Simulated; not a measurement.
# Nudged elastic band run: H$_{5}$N$_{2}$

Input file:

```yaml
crystal:
  periodic: [false, false, false]
  atoms:
    - { symbol: H, position_ang: [0.124468, 1.227991, -1.024761] }
    - { symbol: "N", position_ang: [0.067541, 0.246253, -1.334426] }
    - { symbol: "N", position_ang: [-0.547752, -0.544109, 1.164013] }
    - { symbol: H, position_ang: [-0.527461, -0.256597, -0.631119] }
    - { symbol: H, position_ang: [1.020879, -0.134654, -1.239332] }
    - { symbol: H, position_ang: [-0.523466, 0.390191, 1.631998] }
    - { symbol: H, position_ang: [0.38579, -0.929074, 1.433726] }
magnetization:
  spin_polarized: true
  initial_magnetization: 1
basis:
  gaussian: { orbitals: def2-SVP }
hamiltonian:
  xc: blyp
  dispersion: d4
neb:
  order_check: false
  images: 9
  f_tol: 0.05
  max_iterations: 60
  final_atoms:
    - { symbol: H, position_ang: [-0.61077319, 0.55371395, 0.24359986] }
    - { symbol: "N", position_ang: [0.09381046, 0.1656164, -1.3847348] }
    - { symbol: "N", position_ang: [-0.48965972, 0.24962999, 1.24141453] }
    - { symbol: H, position_ang: [0.00634968, -0.86652255, -1.52506002] }
    - { symbol: H, position_ang: [1.13104474, 0.27083847, -1.30944747] }
    - { symbol: H, position_ang: [0.50337948, 0.39785215, 1.47592727] }
    - { symbol: H, position_ang: [-0.63415246, -0.77112741, 1.25839965] }
  initial_path:
    images:
      - { positions_ang: [[0.124468, 1.227991, -1.024761], [0.067541, 0.246253, -1.334426], [-0.547752, -0.544109, 1.164013], [-0.527461, -0.256597, -0.631119], [1.020879, -0.134654, -1.239332], [-0.523466, 0.390191, 1.631998], [0.38579, -0.929074, 1.433726]] }
      - { positions_ang: [[0.08421768, 1.0036186, -0.82038269], [0.09527288, 0.28799747, -1.3201541], [-0.51207384, -0.50512439, 1.17542572], [-0.54774051, -0.17880071, -0.85452613], [1.00883179, -0.14292145, -1.29548297], [-0.54130717, 0.41207196, 1.65031584], [0.41279817, -0.87684047, 1.46490333]] }
      - { positions_ang: [[0.04396737, 0.77924621, -0.61600438], [0.12300476, 0.32974194, -1.30588219], [-0.47639568, -0.46613978, 1.18683844], [-0.56802002, -0.10100443, -1.07793327], [0.99678457, -0.1511889, -1.35163394], [-0.55914833, 0.43395291, 1.66863368], [0.43980634, -0.82460694, 1.49608067]] }
      - { positions_ang: [[0.00371705, 0.55487381, -0.41162607], [0.15073664, 0.37148641, -1.29161029], [-0.44071752, -0.42715517, 1.19825116], [-0.58829953, -0.02320814, -1.3013404], [0.98473736, -0.15945635, -1.40778491], [-0.5769895, 0.45583387, 1.68695151], [0.4668145, -0.77237342, 1.527258]] }
      - { positions_ang: [[-0.03653327, 0.33050141, -0.20724776], [0.17846852, 0.41323087, -1.27733838], [-0.40503936, -0.38817056, 1.20966388], [-0.60857905, 0.05458814, -1.52474753], [0.97269015, -0.16772381, -1.46393588], [-0.59483067, 0.47771483, 1.70526935], [0.49382267, -0.72013989, 1.55843533]] }
      - { positions_ang: [[-0.07678358, 0.10612901, -0.00286946], [0.2062004, 0.45497534, -1.26306648], [-0.3693612, -0.34918595, 1.2210766], [-0.62885856, 0.13238443, -1.74815467], [0.96064294, -0.17599126, -1.52008685], [-0.61267183, 0.49959578, 1.72358719], [0.52083084, -0.66790636, 1.58961266]] }
      - { positions_ang: [[-0.1835815, 0.195646, 0.04642441], [0.18372241, 0.39710355, -1.28740015], [-0.39342091, -0.22942276, 1.22514419], [-0.50181691, -0.06739697, -1.70353574], [0.9947233, -0.08662531, -1.47795898], [-0.38946157, 0.47924706, 1.6740552], [0.28983418, -0.68855057, 1.52337006]] }
      - { positions_ang: [[-0.29037943, 0.28516299, 0.09571827], [0.16124443, 0.33923176, -1.31173381], [-0.41748061, -0.10965957, 1.22921177], [-0.37477526, -0.26717836, -1.65891681], [1.02880366, 0.00274064, -1.4358311], [-0.16625131, 0.45889833, 1.62452322], [0.05883752, -0.70919478, 1.45712746]] }
      - { positions_ang: [[-0.39717735, 0.37467997, 0.14501213], [0.13876644, 0.28135998, -1.33606747], [-0.44154032, 0.01010362, 1.23327936], [-0.24773361, -0.46695976, -1.61429788], [1.06288402, 0.09210658, -1.39370323], [0.05695896, 0.4385496, 1.57499124], [-0.17215914, -0.72983899, 1.39088485]] }
      - { positions_ang: [[-0.50397527, 0.46419696, 0.19430599], [0.11628845, 0.22348819, -1.36040114], [-0.46560002, 0.1298668, 1.23734694], [-0.12069196, -0.66674116, -1.56967895], [1.09696438, 0.18147253, -1.35157535], [0.28016922, 0.41820088, 1.52545925], [-0.4031558, -0.7504832, 1.32464225]] }
      - { positions_ang: [[-0.61077319, 0.55371395, 0.24359986], [0.09381046, 0.1656164, -1.3847348], [-0.48965972, 0.24962999, 1.24141453], [0.00634968, -0.86652255, -1.52506002], [1.13104474, 0.27083847, -1.30944747], [0.50337948, 0.39785215, 1.47592727], [-0.63415246, -0.77112741, 1.25839965]] }
```

Run as:

```bash
$ dft run input.yaml --threads 1 --pin off --max-ram 2048MiB --backend cpu --events-out ev --progress --plain --runs-dir out
```

Output, in part (warnings, iteration lines, the closing report on the highest movable image, with atoms numbered from 0):

```
NEB end point (image 0): max|allowed force component| = 1.049e-2 eV/Å (the criterion of neb.relax_end_points is 1.000e-2)
NEB end point (image 10): max|allowed force component| = 1.761e-3 eV/Å (the criterion of neb.relax_end_points is 1.000e-2)
NEB iter   1: max|band force component| = 2.722e1 eV/Å  barrier→ = 6.7972 eV  barrier← = 6.7972 eV  Δτ_max = 0.1978 Å  (417 SCF iters)
NEB iter   2: max|band force component| = 2.715e0 eV/Å  barrier→ = 0.3673 eV  barrier← = 0.3674 eV  Δτ_max = 0.1985 Å  (319 SCF iters)
NEB iter   3: max|band force component| = 1.092e0 eV/Å  barrier→ = 0.2923 eV  barrier← = 0.2924 eV  Δτ_max = 0.1959 Å  (283 SCF iters)
NEB iter   4: max|band force component| = 2.024e0 eV/Å  barrier→ = 0.4313 eV  barrier← = 0.4313 eV  Δτ_max = 0.1043 Å  (305 SCF iters)
NEB iter   5: max|band force component| = 5.242e-1 eV/Å  barrier→ = 0.2942 eV  barrier← = 0.2943 eV  Δτ_max = 0.1567 Å  (277 SCF iters)
NEB iter   6: max|band force component| = 5.131e-1 eV/Å  barrier→ = 0.2922 eV  barrier← = 0.2923 eV  Δτ_max = 0.2000 Å  (279 SCF iters)
NEB iter   7: max|band force component| = 1.323e0 eV/Å  barrier→ = 0.2900 eV  barrier← = 0.2901 eV  Δτ_max = 0.0989 Å  (282 SCF iters)
NEB iter   8: max|band force component| = 3.608e-1 eV/Å  barrier→ = 0.2856 eV  barrier← = 0.2856 eV  CI = image 5  Δτ_max = 0.2000 Å  (269 SCF iters)
NEB iter   9: max|band force component| = 3.789e-1 eV/Å  barrier→ = 0.2729 eV  barrier← = 0.2730 eV  CI = image 5  Δτ_max = 0.0999 Å  (287 SCF iters)
NEB iter  10: max|band force component| = 1.777e-1 eV/Å  barrier→ = 0.2613 eV  barrier← = 0.2613 eV  CI = image 5  Δτ_max = 0.0998 Å  (267 SCF iters)
NEB iter  11: max|band force component| = 1.623e-1 eV/Å  barrier→ = 0.2470 eV  barrier← = 0.2471 eV  CI = image 5  Δτ_max = 0.1986 Å  (271 SCF iters)
NEB iter  12: max|band force component| = 2.147e-1 eV/Å  barrier→ = 0.2120 eV  barrier← = 0.2120 eV  CI = image 5  Δτ_max = 0.1995 Å  (286 SCF iters)
NEB iter  13: max|band force component| = 2.422e-1 eV/Å  barrier→ = 0.1751 eV  barrier← = 0.1751 eV  CI = image 5  Δτ_max = 0.1002 Å  (284 SCF iters)
NEB iter  14: max|band force component| = 2.120e-1 eV/Å  barrier→ = 0.1594 eV  barrier← = 0.1595 eV  CI = image 5  Δτ_max = 0.1002 Å  (272 SCF iters)
NEB iter  15: max|band force component| = 1.705e-1 eV/Å  barrier→ = 0.1477 eV  barrier← = 0.1478 eV  CI = image 5  Δτ_max = 0.0506 Å  (277 SCF iters)
NEB iter  16: max|band force component| = 1.392e-1 eV/Å  barrier→ = 0.1430 eV  barrier← = 0.1431 eV  CI = image 5  Δτ_max = 0.0503 Å  (278 SCF iters)
NEB iter  17: max|band force component| = 7.416e-2 eV/Å  barrier→ = 0.1392 eV  barrier← = 0.1393 eV  CI = image 5  Δτ_max = 0.0503 Å  (277 SCF iters)
NEB iter  18: max|band force component| = 5.869e-2 eV/Å  barrier→ = 0.1364 eV  barrier← = 0.1364 eV  CI = image 5  Δτ_max = 0.0504 Å  (278 SCF iters)
NEB iter  19: max|band force component| = 8.899e-2 eV/Å  barrier→ = 0.1347 eV  barrier← = 0.1347 eV  CI = image 5  Δτ_max = 0.0251 Å  (276 SCF iters)
NEB iter  20: max|band force component| = 2.483e-2 eV/Å  barrier→ = 0.1343 eV  barrier← = 0.1343 eV  CI = image 5  Δτ_max = 0.0000 Å  (634 SCF iters)
Total energy: -3055.72703741 eV, -112.2958973785 hartree
Atom 0 at     0.529710    -0.290340     0.029034 Å, force    -0.013462     0.003337     0.009215 eV/Å
Atom 1 at     0.436876     0.027229    -1.193276 Å, force     0.020778    -0.015495    -0.007261 eV/Å
Atom 2 at     0.116478    -0.330335     1.221451 Å, force     0.026232    -0.005693     0.000619 eV/Å
Atom 3 at     0.265842     1.050877    -1.222859 Å, force    -0.008960     0.002221    -0.000077 eV/Å
Atom 4 at    -0.459037    -0.374622    -1.531064 Å, force    -0.007128     0.010045    -0.002609 eV/Å
Atom 5 at    -0.838171    -0.737312     1.192668 Å, force    -0.005783     0.005520    -0.001670 eV/Å
Atom 6 at    -0.051700     0.654505     1.504145 Å, force    -0.011677     0.000065     0.001783 eV/Å
Dipole moment:    -0.505747     0.277152    -0.026487 e Å
```

The run converged. The profile has 3 maxima (images 2, 5, 8) with wells between them (images 4, 6): this band takes more than one step, which may be the mechanism or a detour left from its start path. A vibrational analysis at the climbing image gives one clearly imaginary mode, 1228i cm⁻¹: a first-order saddle point.

Final band (atoms are numbered from 1 in the order of the input):

| image | path coordinate (Å) | energy (eV) | H1–N2 (Å) | H1–N3 (Å) |
| --- | --- | --- | --- | --- |
| 0 | 0.00 | 0.000 | 1.03 | 2.90 |
| 1 | 1.11 | 0.079 | 1.03 | 2.41 |
| 2 | 2.22 | 0.126 | 1.05 | 1.92 |
| 3 | 3.33 | 0.111 | 1.05 | 1.90 |
| 4 | 4.44 | 0.043 | 1.05 | 1.85 |
| 5 | 5.55 | 0.134 | 1.27 | 1.26 |
| 6 | 6.76 | 0.052 | 1.87 | 1.05 |
| 7 | 7.98 | 0.119 | 1.91 | 1.05 |
| 8 | 9.19 | 0.121 | 1.91 | 1.05 |
| 9 | 10.41 | 0.059 | 1.85 | 1.05 |
| 10 | 11.63 | 0.000 | 1.82 | 1.05 |

Run time: 5 min on 1 CPU thread of a shared host.
